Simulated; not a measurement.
Isomers of C2H3FN2, relaxed with PBE0-D4/def2-TZVP; electronic energies, one conformer each and not always the lowest. Functionals use def2-TZVPP; CBS adds triple-zeta CCSD(T) − MP2 to the MP2 limit of def2-TZVPP and def2-QZVPP.

Order them by energy at frozen-core CCSD(T)/CBS, lowest first. (An estimate is asked.)
A. `NC1(F)C=N1`
B. `FC1=NCN1`
C. `NC1=NC1F`
D. `C=NC(=N)F`

D (0.0 kcal/mol), B (11.6 kcal/mol), C (14.8 kcal/mol), A (23.4 kcal/mol).

How do ωB97M-V, PBE-D4, PBE0-D4, MP2/CBS(def2) place them (kcal/mol, against `C=NC(=N)F`)? (Best estimate.)

Computed: 
| isomer | ωB97M-V | PBE-D4 | PBE0-D4 | MP2/CBS(def2) |
| --- | --- | --- | --- | --- |
| `NC1(F)C=N1` | 23.0 | 23.6 | 22.2 | 20.2 |
| `NC1=NC1F` | 13.1 | 10.8 | 10.1 | 10.5 |
| `FC1=NCN1` | 10.6 | 9.6 | 7.9 | 8.6 |

Wall-clock times of runs on species here: PBE0-D4/def2-TZVP vibrational analysis (4 runs), 39 s to 1.8 min each. They ran on 2 threads of various AMD EPYC and Arm Neoverse processors. Shared hosts; development build.
